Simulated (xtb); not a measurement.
xtb input:

```bash
xtb mol.xyz --gfn 1 --sp --chrg 1 --uhf 1
```
mol.xyz:
```
3

C     -0.09071946     0.00000000     0.00000000
H      0.27215839     0.00000000    -1.03552753
H      0.27215839     0.00000000     1.03552753
```

Question: Predict the final energy.

Answer: -2.39789 Eh (GFN1-xTB).
